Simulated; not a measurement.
```yaml
crystal:
  periodic: [false, false, false]
  atoms:
    - {symbol: C, position_ang: [-0.392030, 0.604098, 1.918483]}
    - {symbol: N, position_ang: [-0.740348, -0.082583, 0.924163]}
    - {symbol: C, position_ang: [-0.152167, 0.181581, -0.350580]}
    - {symbol: C, position_ang: [0.643223, -1.016022, -0.820206]}
    - {symbol: O, position_ang: [-1.188003, 0.523345, -1.187456]}
    - {symbol: F, position_ang: [0.738774, 1.264670, -0.314815]}
    - {symbol: H, position_ang: [-0.846504, 0.380681, 2.882615]}
    - {symbol: H, position_ang: [0.339568, 1.413594, 1.869790]}
    - {symbol: H, position_ang: [1.063527, -0.813051, -1.807679]}
    - {symbol: H, position_ang: [-0.010552, -1.885431, -0.870761]}
    - {symbol: H, position_ang: [1.460431, -1.219144, -0.128327]}
    - {symbol: H, position_ang: [-0.838819, 0.593161, -2.081231]}
basis:
  gaussian: {orbitals: def2-mTZVP}
total_charge: 1
magnetization: {spin_polarized: true, initial_magnetization: 9}
hamiltonian: {xc: {name: PBEsol}}
accuracy: high
scf: {lower_state_search: off}
output: {forces: true}
```

```sh
$ dft run in.yaml --threads 4 --pin off --events-out ev --progress --plain --max-ram 10444MiB
```

It prints (some lines left out):

```
Functional definition: PBEsol
2873 factors; integrals over basis functions are off by at most 4.9e-9 eV
mean field evaluation 1: about -9337.9215 eV, gradient 8.3e1 eV
mean field evaluation 2: about -9207.1796 eV, gradient 1.7e2 eV
mean field evaluation 4: about -9330.9384 eV, gradient 8.8e1 eV
mean field evaluation 8: about -9369.5205 eV, gradient 2.6e1 eV
mean field evaluation 16: about -9374.8635 eV, gradient 4.0e-1 eV
mean field evaluation 32: about -9374.8570 eV, gradient 1.0e-4 eV
mean field -9374.85704440 eV, -344.5196418755 hartree, gradient 4.9e-8 eV, S^2 24.757113; 0 other end points of the search recorded, 0 dependent functions left out
reference -9374.85704873 eV, -344.5196420346 hartree; 28, 19 occupied and 109, 118 virtual orbitals, 2873 factors
Total energy: -9374.85704873 eV, -344.5196420346 hartree
Atom 0 at    -0.392030     0.604098     1.918483 Å, force     1.334764     3.792418     8.097447 eV/Å
Atom 1 at    -0.740348    -0.082583     0.924163 Å, force    -2.824392    -6.258954    -5.122018 eV/Å
Atom 2 at    -0.152167     0.181581    -0.350580 Å, force    -6.792448    -9.952173    -0.019154 eV/Å
Atom 3 at     0.643223    -1.016022    -0.820206 Å, force     1.998382     7.048227    -1.482298 eV/Å
Atom 4 at    -1.188003     0.523345    -1.187456 Å, force    -2.642775     0.551393     6.531054 eV/Å
Atom 5 at     0.738774     1.264670    -0.314815 Å, force     7.441642     9.587027    -1.045373 eV/Å
Atom 6 at    -0.846504     0.380681     2.882615 Å, force    -0.330095     0.185845     1.692532 eV/Å
Atom 7 at     0.339568     1.413594     1.869790 Å, force     1.107729     1.477902     0.467265 eV/Å
Atom 8 at     1.063527    -0.813051    -1.807679 Å, force    -0.479061    -0.138838    -2.379509 eV/Å
Atom 9 at    -0.010552    -1.885431    -0.870761 Å, force    -4.020249    -6.121741    -0.561995 eV/Å
Atom 10 at     1.460431    -1.219144    -0.128327 Å, force     2.649003    -1.098869     3.824104 eV/Å
Atom 11 at    -0.838819     0.593161    -2.081231 Å, force     2.557498     0.927763   -10.002056 eV/Å
Dipole moment:    -0.070915     0.002616     0.939625 e Å
Checks for a lower state left out: stability, starts, cluster_reference, orbital_swaps, neighbouring_geometries, increment
```

(1) What is wrong with this run?

Answers

(1) The spin is set far too high for this molecule. The calculation finished and met its thresholds. The result belongs to that input, not to the molecule as meant.
